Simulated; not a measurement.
Input (wB97X-V/def2-TZVPD):

Input:
```yaml
crystal:
  periodic: [false, false, false]
  atoms:
    - {symbol: O, position_ang: [-0.00243054, 0.00011527, 0.11558805]}
    - {symbol: H, position_ang: [0.00282272, 0.82504889, -0.46332048]}
    - {symbol: H, position_ang: [0.01662162, -0.82597103, -0.46138388]}
basis:
  gaussian:
    orbitals: def2-TZVPD
hamiltonian:
  xc: {name: wB97X-V}
total_charge: 1
magnetization: {spin_polarized: true, initial_magnetization: 1}
output: {forces: true}
```

End of the output:

```
integrals: 0.01 GiB planned
286 factors; their error is unknown
integrals: 0.04 GiB planned
124 factors; integrals over basis functions are off by at most 1.4e-5 eV
mean field: 0.16 GiB planned
mean field evaluation 1: about -2062.2038 eV, gradient 4.2e1 eV
mean field evaluation 2: about -2064.1947 eV, gradient 3.2e1 eV
mean field evaluation 4: about -2067.3132 eV, gradient 1.9e-1 eV
mean field evaluation 8: about -2067.3131 eV, gradient 2.7e-2 eV
mean field -2067.31313329 eV, -75.9723563733 hartree, gradient 3.3e-5 eV, S^2 0.752650; 0 other end points of the search recorded, 0 dependent functions left out
the calculation of the forces begins
reference -2067.31313241 eV, -75.9723563409 hartree; 5, 4 occupied and 53, 54 virtual orbitals, 286 factors
Total energy: -2067.31313241 eV, -75.9723563409 hartree
Atom 0 at    -0.002431     0.000115     0.115588 Å, force     0.000441    -0.000021    -0.020974 eV/Å
Atom 1 at     0.002823     0.825049    -0.463320 Å, force     0.000359    -0.069361     0.010569 eV/Å
Atom 2 at     0.016622    -0.825971    -0.461384 Å, force    -0.000800     0.069382     0.010406 eV/Å
Dipole moment:     0.009233    -0.000438    -0.439091 e Å
```
